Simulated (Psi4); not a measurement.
# BH2F− (SMILES [BH2-]F) at U-wB97M-V/d-aug-cc-pVTZ (density fitting, sweep point 10), part 2 of 2

Psi4 1.11. Earlier steps stand in the parts before.

## Step 3: Singlet neutral BH2F, same level

File input.inp:

```
memory 1600 mb

molecule m {
  0 1
  B     -0.16315895     0.57528932     0.19347016
  F      1.95002729    -0.88594140     1.38509366
  H     -2.15493029    -0.63054492     0.48412894
  H      0.36804306     0.94119699    -2.06267386
  units au
  symmetry c1
}

set basis d-aug-cc-pVTZ
set puream true
set scf_type df
set dft_radial_points 99
set dft_spherical_points 590

E, wfn = energy('wb97m-v', return_wfn=True)
print_variables()
```

Started as:

```sh
$ psi4 -n 1 input.inp input.out
```

input.out:

```text
Psi4 1.11 release

   => Loading Basis Set <=

    Name: D-AUG-CC-PVTZ
    Role: ORBITAL
    Keyword: BASIS

         ---------------------------------------------------------
                                   SCF
                              RKS Reference
                        1 Threads,   1525 MiB Core
         ---------------------------------------------------------

  ==> Geometry <==

    Molecular point group: c1
    Full point group: C1

    Geometry (in Bohr), charge = 0, multiplicity = 1:

       Center              X                  Y                   Z               Mass
    ------------   -----------------  -----------------  -----------------  -----------------
         B           -1.207717351323     0.893333823088    -0.645094061249    11.009305360000
         F            0.905468888677    -0.567896896912     0.546529438751    18.998403162730
         H           -3.199488691323    -0.312500416912    -0.354435281249     1.007825032230
         H           -0.676515341323     1.259241493088    -2.901238081249     1.007825032230

  Running in c1 symmetry.

  Rotational constants: A =      6.36536  B =      0.85795  C =      0.79053 [cm^-1]
  Rotational constants: A = 190828.68326  B =  25720.71932  C =  23699.41371 [MHz]
  Nuclear repulsion =   24.681591592779277

  Charge       = 0
  Multiplicity = 1
  Electrons    = 16
  Nalpha       = 8
  Nbeta        = 8

  ==> Algorithm <==

  SCF Algorithm Type is DF.
  DIIS enabled.
  MOM disabled.
  Fractional occupation disabled.
  Guess Type is SAD.
  Energy threshold   = 1.00e-06
  Density threshold  = 1.00e-06
  Integral threshold = 1.00e-12

  ==> Primary Basis <==

  Basis Set: D-AUG-CC-PVTZ
    Blend: D-AUG-CC-PVTZ
    Number of shells: 60
    Number of basis functions: 188
    Number of Cartesian functions: 220
    Spherical Harmonics?: true
    Max angular momentum: 3

  ==> DFT Potential <==

   => LibXC <=

    Version 7.1.2

   => Composite Functional: WB97M-V <=

    wB97M-V Hyb-GGA Exchange-Correlation Functional

    Deriv               =              1
    GGA                 =           TRUE
    Meta                =           TRUE

    Exchange Hybrid     =           TRUE
    MP2 Hybrid          =          FALSE

   => Exchange-Correlation Functionals <=

    1.0000   wB97M-V exchange-correlation functional

   => Exact (HF) Exchange <=

    0.8500            HF,LR [omega = 0.3000]
    0.1500               HF

   => LibXC Density Thresholds  <==

    XC_HYB_MGGA_XC_WB97M_V:  1.00E-13

   => VV10 Non-Local Parameters <=

    VV10 B              =     6.0000E+00
    VV10 C              =     1.0000E-02

   => Molecular Quadrature <=

    Radial Scheme          =       TREUTLER
    Pruning Scheme         =           NONE
    Nuclear Scheme         =       TREUTLER

    Blocking Scheme        =         OCTREE
    BS radius alpha        =              1
    Pruning alpha          =              1
    Radial Points          =             99
    Spherical Points       =            590
    Total Points           =         227969
    Total Blocks           =           1681
    Max Points             =            256
    Max Functions          =            188
    Weights Tolerance      =       1.00E-15

   => Loading Basis Set <=

    Name: (D-AUG-CC-PVTZ AUX)
    Role: JKFIT
    Keyword: DF_BASIS_SCF

  ==> Integral Setup <==

  DFHelper Memory: AOs need 0.156 GiB; user supplied 0.156 GiB.
  SCF_SUBTYPE=INCORE selected. In-core MEM_DF algorithm will be used.
  Using in-core AOs.

  ==> MemDFJK: Density-Fitted J/K Matrices <==

    J tasked:                   Yes
    K tasked:                   Yes
    wK tasked:                  Yes
    Omega:                3.000E-01
    Memory [MiB]:               159
    Algorithm:                 Core
    Schwarz Cutoff:           1E-12
    Mask sparsity (%):       0.0000
    Fitting Condition:        1E-10

   => Auxiliary Basis Set <=

  Basis Set: (D-AUG-CC-PVTZ AUX)
    Blend: DEF2-UNIVERSAL-JKFIT
    Number of shells: 62
    Number of basis functions: 188
    Number of Cartesian functions: 222
    Spherical Harmonics?: true
    Max angular momentum: 4

  Cached 25.0% of DFT collocation blocks in 0.735 [GiB].

  Minimum eigenvalue in the overlap matrix is 3.7079968653E-05.
  Reciprocal condition number of the overlap matrix is 3.8222483135E-06.
    Using symmetric orthogonalization.

  ==> Pre-Iterations <==

  SCF Guess: Superposition of Atomic Densities via on-the-fly atomic UHF (no occupation information).

   -------------------------
    Irrep   Nso     Nmo
   -------------------------
     A        188     188
   -------------------------
    Total     188     188
   -------------------------

  ==> Iterations <==

                           Total Energy        Delta E     RMS |[F,P]|

   @DF-RKS iter SAD:  -125.04860185328468   -1.25049e+02   0.00000e+00
   @DF-RKS iter   1:  -125.82952216323282   -7.80920e-01   1.86387e-03 DIIS/ADIIS
   @DF-RKS iter   2:  -125.81669153065337    1.28306e-02   2.44508e-03 DIIS/ADIIS
   @DF-RKS iter   3:  -125.87440878361561   -5.77173e-02   1.05020e-04 DIIS/ADIIS
   @DF-RKS iter   4:  -125.87466950207791   -2.60718e-04   3.43938e-05 DIIS
   @DF-RKS iter   5:  -125.87470553769317   -3.60356e-05   7.43170e-06 DIIS
   @DF-RKS iter   6:  -125.87470816532742   -2.62763e-06   2.33412e-06 DIIS
   @DF-RKS iter   7:  -125.87470849556857   -3.30241e-07   4.88296e-07 DIIS
  Energy and wave function converged.

  ==> Post-Iterations <==

   Electrons on quadrature grid:
      Ntotal   =   15.9999980437 ; deviation = -1.956e-06

    Orbital Energies [Eh]
    ---------------------

    Doubly Occupied:

       1A    -24.899200     2A     -7.007202     3A     -1.297858
       4A     -0.659011     5A     -0.550928     6A     -0.547282
       7A     -0.522116     8A     -0.429978

    Virtual:

       9A     -0.034677    10A      0.004200    11A      0.011262
      12A      0.012358    13A      0.013360    14A      0.019867
      15A      0.024031    16A      0.037501    17A      0.041001
      18A      0.043199    19A      0.045891    20A      0.047210
      21A      0.049300    22A      0.054149    23A      0.057966
      24A      0.073745    25A      0.082460    26A      0.082882
      27A      0.084654    28A      0.095297    29A      0.095298
      30A      0.101364    31A      0.103410    32A      0.106084
      33A      0.109478    34A      0.116335    35A      0.125599
      36A      0.160271    37A      0.165885    38A      0.174664
      39A      0.181835    40A      0.197359    41A      0.208951
      42A      0.210240    43A      0.219718    44A      0.222346
      45A      0.225238    46A      0.231626    47A      0.236652
      48A      0.238752    49A      0.255210    50A      0.255564
      51A      0.262538    52A      0.264510    53A      0.267558
      54A      0.270145    55A      0.279661    56A      0.284494
      57A      0.285522    58A      0.294823    59A      0.297114
      60A      0.321015    61A      0.335557    62A      0.341218
      63A      0.350702    64A      0.381780    65A      0.388014
      66A      0.411402    67A      0.416572    68A      0.433891
      69A      0.445795    70A      0.464878    71A      0.481566
      72A      0.502775    73A      0.503303    74A      0.516496
      75A      0.548672    76A      0.551742    77A      0.600986
      78A      0.614292    79A      0.639335    80A      0.659656
      81A      0.689384    82A      0.714006    83A      0.719864
      84A      0.725679    85A      0.734188    86A      0.773088
      87A      0.811375    88A      0.814431    89A      0.835628
      90A      0.865030    91A      0.883993    92A      0.973132
      93A      0.996310    94A      0.998075    95A      1.025957
      96A      1.048811    97A      1.051189    98A      1.078845
      99A      1.098236   100A      1.115181   101A      1.134903
     102A      1.173097   103A      1.182598   104A      1.183437
     105A      1.200063   106A      1.240049   107A      1.250040
     108A      1.261032   109A      1.265439   110A      1.319047
     111A      1.327965   112A      1.398554   113A      1.407384
     114A      1.416428   115A      1.471634   116A      1.524039
     117A      1.543496   118A      1.566893   119A      1.576679
     120A      1.659439   121A      1.700686   122A      1.719980
     123A      1.780650   124A      1.818489   125A      1.874873
     126A      1.943021   127A      2.048356   128A      2.078956
     129A      2.113268   130A      2.174401   131A      2.291669
     132A      2.310508   133A      2.403733   134A      2.435644
     135A      2.463739   136A      2.530567   137A      2.595858
     138A      2.640236   139A      2.650457   140A      2.747833
     141A      2.946101   142A      2.997967   143A      3.025800
     144A      3.036215   145A      3.083838   146A      3.293261
     147A      3.347130   148A      3.388603   149A      3.398735
     150A      3.473967   151A      3.529861   152A      3.549509
     153A      3.676374   154A      3.780451   155A      3.844599
     156A      3.906475   157A      3.945730   158A      4.039304
     159A      4.046837   160A      4.251226   161A      4.325320
     162A      4.336519   163A      4.388402   164A      4.419804
     165A      4.546025   166A      4.551574   167A      4.581967
     168A      4.802587   169A      4.899270   170A      4.991490
     171A      5.039539   172A      5.357316   173A      5.508338
     174A      5.962121   175A      8.847298   176A      8.851846
     177A      8.947522   178A      8.962162   179A      8.997523
     180A      9.009584   181A      9.040451   182A      9.084748
     183A      9.091349   184A      9.139202   185A      9.208979
     186A      9.343011   187A     11.670167   188A     15.485520

    Final Occupation by Irrep:
              A
    DOCC [     8 ]
    NA   [     8 ]
    NB   [     8 ]

  @DF-RKS Final Energy:  -125.87470849556857

   => Energetics <=

    Nuclear Repulsion Energy =             24.6815915927792773
    One-Electron Energy =                -222.5113080333422886
    Two-Electron Energy =                  82.7457919473993400
    DFT Exchange-Correlation Energy =     -10.8582634298483747
    Empirical Dispersion Energy =           0.0000000000000000
    VV10 Nonlocal Energy =                  0.0674794274434725
    Total Energy =                       -125.8747084955685693

Computation Completed

Properties will be evaluated at   0.000000,   0.000000,   0.000000 [a0]

Properties computed using the SCF density matrix

 Multipole Moments:

 ------------------------------------------------------------------------------------
     Multipole            Electronic (a.u.)      Nuclear  (a.u.)        Total (a.u.)
 ------------------------------------------------------------------------------------

 L = 1.  Multiply by 2.5417464519 to convert [e a0] to [Debye]
 Dipole X            :          1.2993504           -1.7653708           -0.4660204
 Dipole Y            :          0.2541741            0.3023381            0.5565123
 Dipole Z            :          1.4442219           -1.5623787           -0.1181568
 Magnitude           :                                                    0.7354196

 ------------------------------------------------------------------------------------

	total time  =         77 seconds =       1.28 minutes

  Variable Map:
  ----------------------------------------------------------------------------
  "CURRENT ENERGY"              =>    -125.874708495569
  "CURRENT REFERENCE ENERGY"    =>    -125.874708495569
  "DD SOLVATION ENERGY"         =>       0.000000000000
  "DFT FUNCTIONAL TOTAL ENERGY" =>    -125.874708495569
  "DFT TOTAL ENERGY"            =>    -125.874708495569
  "DFT VV10 ENERGY"             =>       0.067479427443
  "DFT XC ENERGY"               =>     -10.858263429848
  "GRID ELECTRONS ALPHA"        =>       7.999999021867
  "GRID ELECTRONS BETA"         =>       7.999999021867
  "GRID ELECTRONS TOTAL"        =>      15.999998043734
  "NUCLEAR REPULSION ENERGY"    =>      24.681591592779
  "ONE-ELECTRON ENERGY"         =>    -222.511308033342
  "PCM POLARIZATION ENERGY"     =>       0.000000000000
  "PE ENERGY"                   =>       0.000000000000
  "SCF ITERATION ENERGY"        =>    -125.874708495569
  "SCF ITERATIONS"              =>       7.000000000000
  "SCF TOTAL ENERGY"            =>    -125.874708495569
  "TWO-ELECTRON ENERGY"         =>      82.745791947399
  "XC GRID RADIAL POINTS"       =>      99.000000000000
  "XC GRID SPHERICAL POINTS"    =>     590.000000000000
  "XC GRID TOTAL POINTS"        =>  227969.000000000000

  Array Variable Map:
  ----------------------------------------------------------------------------
  "CURRENT DIPOLE"              =>      -0.466020388104 ... -0.118156811564 1 by 3
  "SCF DIPOLE"                  =>      -0.466020388104 ... -0.118156811564 1 by 3
  "SCF TOTAL ENERGIES"          =>    -125.048601853285 ... -125.874708495569 1 by 8

    Psi4 run time: 0:01:16.93
```

Run time: 79 s. Hardware: 1 thread of Intel Xeon Platinum 8259CL at 2.50GHz (Skylake/Cascade Lake), shared host; peak memory 1.1 GiB.

## Step 4: Outcome

What follows sums up all 2 parts.

Level: U-wB97M-V/d-aug-cc-pVTZ (density fitting, sweep point 10).

```
                                           quantity          value
                        doublet BH2F−: total energy  -125.89833 Eh
  doublet BH2F−: HOMO energy (highest over α and β)       -0.37 eV
   doublet BH2F−: LUMO energy (lowest over α and β)        1.68 eV
                                doublet BH2F−: ⟨S²⟩          0.751
                 singlet neutral BH2F: total energy  -125.87471 Eh
                singlet neutral BH2F: dipole moment         1.87 D
                  singlet neutral BH2F: HOMO energy      -11.70 eV
                  singlet neutral BH2F: LUMO energy       -0.94 eV
                singlet neutral BH2F: HOMO–LUMO gap       10.76 eV
vertical detachment energy (to the singlet neutral)       0.643 eV
```

In words: Removing an electron at fixed nuclei costs 0.64 eV (14.8 kcal/mol). 
